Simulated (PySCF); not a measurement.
C₃H₆ClFO.
Atom-mapped SMILES: `[CH3:1][O:2][CH2:3][C@@H:4]([F:5])[Cl:6]` (hydrogens: H7, H8, H9 on C1; H10, H11 on C3; H12 on C4)

The same species was optimised twice, with GFN2-xTB and with PBE0-D3(BJ)/def2-SVP (PySCF), and the same property calculations (PySCF, gas phase) were run on both structures.

```
     coordinate  GFN2-xTB  PBE0-D3(BJ)/def2-SVP  change
      O2–C3 (Å)     1.404                 1.388  -0.016
      C1–O2 (Å)     1.408                 1.395  -0.013
      C3–C4 (Å)     1.522                 1.509  -0.013
      C4–F5 (Å)     1.356                 1.348  -0.008
     C4–Cl6 (Å)     1.779                 1.783  +0.004
  F5–C4–Cl6 (°)     107.9                 109.5    +1.6
  C3–C4–Cl6 (°)     110.3                 109.2    -1.1
   C1–O2–C3 (°)     113.0                 113.5    +0.5
   C3–C4–F5 (°)     110.7                 110.4    -0.3
   O2–C3–C4 (°)     107.6                 107.8    +0.2
C1–O2–C3–C4 (°)      -177                  -176      +1
O2–C3–C4–F5 (°)        77                    66     -11
```

Rotational constants: A = 6392, B = 1373, C = 1188 MHz (GFN2-xTB) against A = 6523, B = 1397, C = 1205 MHz (PBE0-D3(BJ)/def2-SVP). Point groups within 0.08 Å: C1 and C1.

On the GFN2-xTB structure: lowest singlet, TDDFT (eV) 7.41 [CAM-B3LYP/def2-SVPD]; isotropic polarisability (au) 58.6 [CAM-B3LYP/def2-SVPD]; HOMO (eV) -9.51 [CAM-B3LYP/def2-SVPD]; LUMO (eV) 1.19 [CAM-B3LYP/def2-SVPD]; dipole (D) 2.69 [CAM-B3LYP/def2-SVPD]; HOMO (eV) -7.92 [PBE0/pcSseg-1]; LUMO (eV) 0.72 [PBE0/pcSseg-1]; dipole (D) 2.72 [PBE0/pcSseg-1]; GIAO shielding of C1 (ppm) 125.4 [PBE0/pcSseg-1]; GIAO shielding of O2 (ppm) 309.3 [PBE0/pcSseg-1]; GIAO shielding of C3 (ppm) 103.5 [PBE0/pcSseg-1]; GIAO shielding of C4 (ppm) 77.2 [PBE0/pcSseg-1]; GIAO shielding of F5 (ppm) 325.3 [PBE0/pcSseg-1]; GIAO shielding of Cl6 (ppm) 732.9 [PBE0/pcSseg-1].

Question: What do these properties become on the PBE0-D3(BJ)/def2-SVP structure?

Answer: 
| property | level | on GFN2-xTB | on PBE0-D3(BJ)/def2-SVP | change |
| --- | --- | --- | --- | --- |
| lowest singlet, TDDFT (eV) | CAM-B3LYP/def2-SVPD | 7.41 | 7.41 | 0.00 |
| isotropic polarisability (au) | CAM-B3LYP/def2-SVPD | 58.6 | 58.8 | +0.2 |
| HOMO (eV) | CAM-B3LYP/def2-SVPD | -9.51 | -9.51 | 0.00 |
| LUMO (eV) | CAM-B3LYP/def2-SVPD | 1.19 | 1.17 | -0.02 |
| dipole (D) | CAM-B3LYP/def2-SVPD | 2.69 | 2.64 | -0.05 |
| energy, GFN2-xTB geometry as zero (kcal/mol) | CAM-B3LYP/def2-SVPD | 0.0 | -0.3 | -0.3 |
| HOMO (eV) | PBE0/pcSseg-1 | -7.92 | -7.93 | -0.01 |
| LUMO (eV) | PBE0/pcSseg-1 | 0.72 | 0.71 | -0.01 |
| dipole (D) | PBE0/pcSseg-1 | 2.72 | 2.65 | -0.07 |
| energy, GFN2-xTB geometry as zero (kcal/mol) | PBE0/pcSseg-1 | 0.0 | -0.3 | -0.3 |
| GIAO shielding of C1 (ppm) | PBE0/pcSseg-1 | 125.4 | 125.2 | -0.2 |
| GIAO shielding of O2 (ppm) | PBE0/pcSseg-1 | 309.3 | 312.5 | +3.2 |
| GIAO shielding of C3 (ppm) | PBE0/pcSseg-1 | 103.5 | 105.7 | +2.2 |
| GIAO shielding of C4 (ppm) | PBE0/pcSseg-1 | 77.2 | 79.3 | +2.1 |
| GIAO shielding of F5 (ppm) | PBE0/pcSseg-1 | 325.3 | 330.1 | +4.8 |
| GIAO shielding of Cl6 (ppm) | PBE0/pcSseg-1 | 732.9 | 738.1 | +5.2 |

The heavy atoms differ by 0.072 Å rms after alignment. Among bonds between heavy atoms O2–C3 changes most (-0.016 Å). Changes are differences of the printed values. Neither structure is proved a minimum here.

Conformer computed: `[CH3:1][O:2][CH2:3][C@@H:4]([F:5])[Cl:6]`: C1–O2–C3–C4 -176°, O2–C3–C4–F5 66°.

Wall time of the runs with 12 atoms in the input: PBE0/pcSseg-1 NMR shielding (2 runs), 12 to 14 s each; PBE0-D3(BJ)/def2-SVP geometry optimisation, 39 s; TDDFT CAM-B3LYP/def2-SVPD (2 runs), 32 to 96 s each. They ran on one thread of Arm Neoverse V2 (where recorded). This isn't a like-for-like benchmark. Some hosts were shared, so the times are rough.
